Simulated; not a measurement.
# H4NSi: composite energy at a relaxed geometry

A script is to give a composite energy at a relaxed geometry; the system is H4NSi. SMILES: [NH][SiH3].

All numbers are computed with an electronic-structure code, driven from Python. The levels of theory stand in the script.

## (1) The structure

Bond lengths: N1–Si2 1.811 Å, N1–H3 0.982 Å, Si2–H4 1.422 Å, Si2–H5 1.496 Å, Si2–H6 1.496 Å. Angles: N1–Si2–H4 108.8°, N1–Si2–H5 107.8°, N1–Si2–H6 110.6°, H4–Si2–H5 107.3°, H4–Si2–H6 112.2°, H5–Si2–H6 110.0°, Si2–N1–H3 103.6°.

No structure file is read: the coordinates are typed or built in the script.

## (2) The script

run_composite.py

```python
# -*- coding: utf-8 -*-
from dataclasses import dataclass
import itertools

import dft as az
from ase.data import atomic_numbers, covalent_radii
import numpy as np


@dataclass(frozen=True)
class Settings:
    basis: str = "def2-SVP"
    xc: str = "b3lyp"


cfg = Settings()

system = (
    az.Crystal.molecule()
    .atom("N", [0.6011, -0.8801, 0.9439])
    .atom("Si", [-0.2233, 0.3478, -0.1007])
    .atom("H", [0.8817, -1.5732, 0.3079])
    .atom("H", [-1.239, -0.2997, -0.8566])
    .atom("H", [0.7869, 0.8743, -1.0711])
    .atom("H", [-0.7654, 1.4669, 0.7305])
)

setup = (
    system.calculation()
    .basis(gaussian=cfg.basis)
    .functional(cfg.xc)
    .spin("collinear", total=1)
)
symbols = [site.symbol for site in system.cartesian_sites]
start = np.array([site.position_ang for site in system.cartesian_sites], dtype=float)
rep = setup.relax(force_tolerance=0.01, max_steps=100).run().report
end = np.array(rep["positions_ang"])
radius = [covalent_radii[atomic_numbers[s]] for s in symbols]
span = lambda where, i, j: np.linalg.norm(where[i] - where[j])
bonded = [(i, j) for i, j in itertools.combinations(range(len(symbols)), 2) if min(span(start, i, j), span(end, i, j)) < 1.2 * (radius[i] + radius[j])]
print("pair        before    after (A)")
for i, j in bonded:
    print(f"{symbols[i]}{i}-{symbols[j]}{j}".ljust(10), f"{span(start, i, j):8.4f} {span(end, i, j):8.4f}")

minimum = az.Crystal.molecule()
for symbol, place in zip(symbols, end):
    minimum = minimum.atom(symbol, place.tolist())
at_minimum = minimum.calculation().spin("collinear", total=1)
level = lambda method, basis: at_minimum.basis(gaussian=basis).correlation(method).run().report
small, large, cluster = level("mp2", "cc-pVDZ"), level("mp2", "cc-pVTZ"), level("ccsd_t", "cc-pVDZ")
corr = lambda each: (each["free_energy_ev"] - each["reference_energy_ev"]) / 27.211386246
mp2_limit = (27 * corr(large) - 8 * corr(small)) / 19
pieces = {"HF / cc-pVTZ": large["reference_energy_ev"] / 27.211386246, "MP2 correlation, DZ-TZ limit": mp2_limit, "CCSD(T) - MP2 / cc-pVDZ": corr(cluster) - corr(small)}
for name, value in pieces.items():
    print(f"{name:32s} {value:14.6f} Ha")
print(f"{'sum':32s} {sum(pieces.values()):14.6f} Ha")
print("T1 diagnostic", round(cluster["correlation"]["coupled_cluster"]["t1_diagnostic"], 4))
```

## (3) The calls as engine input

The package turns the script's settings into the engine's input (first run):

```yaml
crystal:
  periodic: [false, false, false]
  atoms:
    - { symbol: "N", position_ang: [0.6011, -0.8801, 0.9439] }
    - { symbol: Si, position_ang: [-0.2233, 0.3478, -0.1007] }
    - { symbol: H, position_ang: [0.8817, -1.5732, 0.3079] }
    - { symbol: H, position_ang: [-1.239, -0.2997, -0.8566] }
    - { symbol: H, position_ang: [0.7869, 0.8743, -1.0711] }
    - { symbol: H, position_ang: [-0.7654, 1.4669, 0.7305] }
basis:
  gaussian:
    orbitals: def2-SVP
hamiltonian:
  xc: b3lyp
magnetization:
  spin_polarized: true
  initial_magnetization: 1.0
relax:
  f_tol: 0.01
  max_steps: 100
```

## (4) Launch

Launch:

```bash
> python run_composite.py
```

Output:

```text
pair        before    after (A)
N0-Si1       1.8107   1.7694
N0-H2        0.9816   1.0316
Si1-H3       1.4221   1.4982
Si1-H4       1.4965   1.4984
Si1-H5       1.4957   1.4857
HF / cc-pVTZ                        -345.709721 Ha
MP2 correlation, DZ-TZ limit          -0.328847 Ha
CCSD(T) - MP2 / cc-pVDZ               -0.045792 Ha
sum                                 -346.084360 Ha
T1 diagnostic 0.0143
```

It took 22 s on 1 thread of Arm Neoverse V1, shared host; peak memory 0.27 GiB.

## (5) Path of the relaxation of run 0

Relaxation path:

| step | energy from step 1 (eV) | largest force component (eV/Å) |
| --- | --- | --- |
| 1 | 0.0000 | 2.2920 |
| 2 | -0.1335 | 0.6384 |
| 3 | -0.1527 | 0.2503 |
| 4 | -0.1306 | 0.5198 |
| 5 | -0.1548 | 0.0753 |
| 6 | -0.1536 | 0.1436 |
| 7 | -0.1551 | 0.0231 |
| 8 | -0.1551 | 0.0030 |

Step 1 is the start. Steps 4, 6 were tried and not accepted.

Before: Bond lengths: N1–Si2 1.811 Å, N1–H3 0.982 Å, Si2–H4 1.422 Å, Si2–H5 1.496 Å, Si2–H6 1.496 Å. Angles: N1–Si2–H4 108.8°, N1–Si2–H5 107.8°, N1–Si2–H6 110.6°, H4–Si2–H5 107.3°, H4–Si2–H6 112.2°, H5–Si2–H6 110.0°, Si2–N1–H3 103.6°.

After: Bond lengths: N1–Si2 1.769 Å, N1–H3 1.032 Å, Si2–H4 1.498 Å, Si2–H5 1.498 Å, Si2–H6 1.486 Å. Angles: N1–Si2–H4 110.7°, N1–Si2–H5 109.8°, N1–Si2–H6 109.6°, H4–Si2–H5 108.2°, H4–Si2–H6 109.2°, H5–Si2–H6 109.2°, Si2–N1–H3 111.2°.

Run 0 is this relaxation; the runs after it count from 1.

## (6) Run by run

One row for each of the 3 runs:

| run | basis | method | energy (eV) | <S²> | iterations in all | CPU time (s) |
| --- | --- | --- | --- | --- | --- | --- |
| 1 | cc-pVDZ | mp2 | -9412.7080 | 0.76 | 22 | 0.52 |
| 2 | cc-pVTZ | mp2 | -9415.4686 | 0.76 | 31 | 2.8 |
| 3 | cc-pVDZ | ccsd_t | -9413.9541 | 0.76 | 63 | 2.7 |

## (7) What came out

| quantity | value |
| --- | --- |
| T1 diagnostic | 0.0143 |
| composite energy | -346.084360 Ha |
| runs compared | 3 |

In words: All 3 runs converged, in 22 to 63 cycles. A T1 diagnostic under about 0.02 supports a single-reference treatment, as here. Run 0: The relaxation took 5 moves; the largest shift is 0.112 Å, of atom 3 (H). Notes:
- The sum leaves out core correlation, relativity, the Hartree-Fock basis error and zero-point energy; a DZ-TZ extrapolation is rough.
- The species is open-shell (spin multiplicity 2).
- b3lyp holds the VWN-RPA fit, as in Gaussian; the form of ORCA and Turbomole is b3lyp5.
- Inner cores stay frozen, so this is valence correlation.
- For Al to Cl the sets with a tight d function, cc-pV(X+d)Z, are usual.
